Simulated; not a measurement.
C3H5NS can be A, `CC1=C(N)S1`, or B, `C#CSCN`.

Gas-phase electronic energies from the program, PBE0-D4/def2-TZVP geometries. CBS: MP2 limit from def2 TZ/QZ plus the TZ coupled-cluster correction, frozen cores. DFT in def2-TZVPP. B3LYP here is the variant with VWN-RPA as its local correlation; programs differ in this. Each species was taken in one conformer, which may not be the lowest.

A:

Z-matrix (Å, degrees):
```
C
C 1 1.459
H 1 1.094 2 111.3
H 1 1.095 2 111.1 3 -120.0
H 1 1.093 2 110.0 3 120.1
C 2 1.282 1 157.7 3 -126.3
S 2 1.880 1 136.1 3 62.1
N 6 1.352 2 152.2 1 -0.9
H 8 1.007 6 114.9 2 159.2
H 8 1.008 6 115.8 2 23.3
```

B:

```xyz
10

C    -0.305   -2.423    0.228
C    -0.162   -1.375    0.808
S     0.008    0.084    1.606
C     0.570    1.129    0.164
N    -0.302    1.215   -0.948
H    -0.419   -3.360   -0.265
H     0.721    2.108    0.621
H     1.536    0.728   -0.141
H    -0.438    0.309   -1.380
H    -1.208    1.585   -0.693
```

**Question.** Which is lower in electronic energy at CCSD(T)/CBS, and by how much? (Best estimate.)

**Answer.** Computed: B, by 24.1 kJ/mol.

**Question.** Give E(B) − E(A) in kJ/mol with B3LYP-D4, MP2/def2-TZVPP, CCSD(T)/def2-TZVPP, B2PLYP, PBE-D4, CCSD/def2-TZVPP, HF/def2-TZVPP. (An estimate is asked.)

**Answer.** Computed: B3LYP-D4 -19.6, MP2/def2-TZVPP -21.9, CCSD(T)/def2-TZVPP -27.0, B2PLYP -23.6, PBE-D4 -2.6, CCSD/def2-TZVPP -28.3, HF/def2-TZVPP -35.5. None reverses the order clearly.

Largest T1 diagnostic: 0.013.

In def2-TZVPP, CCSD(T) changes the Hartree–Fock value by +8.5 kJ/mol (the triples alone add +1.2 kJ/mol) and MP2 changes it by +13.7 kJ/mol.

Wall times of runs on species here (10 atoms): PBE-D4/def2-TZVPP single point (2 runs), 2.1 to 3 s each; PBE0-D4/def2-TZVPP single point (2 runs), 2.4 to 3 s each; B3LYP-D4/def2-TZVPP single point (2 runs), 3.7 to 6 s each; PBE0-D4/def2-TZVP relaxation (2 runs), 22 to 34 s each; CCSD(T)/def2-TZVPP single point (2 runs), 82 s to 1.7 min each; PBE0-D4/def2-TZVP vibrational analysis, 2.4 min. They ran on 4 threads of Arm Neoverse V1 (where recorded). Some hosts were shared, and the program was a development build.
